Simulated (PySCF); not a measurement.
Gas-phase reaction: 5 C2H2 (acetylene) + 2 H ⇌ 2 C5H6 (cyclopentadiene)

Method: PySCF energies plus ideal-gas RRHO corrections (1 bar). 'Table' is the NASA 1993 thermochemical table (part measured, part estimated). † marks an energy on the PBE0/def2-TZVP geometry and frequencies; other levels use their own. 6-31G* has spherical d functions here. Open shells (unrestricted): H (multiplicity 2); the rest are closed-shell singlets. B3LYP is the form with VWN-RPA correlation. The harmonic model lacks anharmonicity and excited electronic states, which grow with temperature; levels with a mode under 35 cm⁻¹ are left out. The table's entry may be an old estimate for C5H6 (cyclopentadiene) (not checked at source).

```
level              ΔH°(298 K), kJ  minus table  ΔG°(800 K), kJ
-----------------  --------------  -----------  --------------
table                     -1308.4            -          -737.0
B3LYP/6-31G*              -1408.0        -99.6          -830.4
B3LYP/def2-TZVP†          -1287.5         20.9          -717.7
BLYP/def2-TZVP†           -1206.7        101.7          -637.0
HF/6-31G*                 -1206.6        101.8          -641.0
PBE/def2-SVP              -1466.3       -157.9          -899.1
PBE/def2-TZVP†            -1379.9        -71.5          -810.2
PBE0/def2-SVP†            -1513.2       -204.8          -943.4
r2SCAN/def2-TZVP†         -1399.6        -91.2          -829.9
```
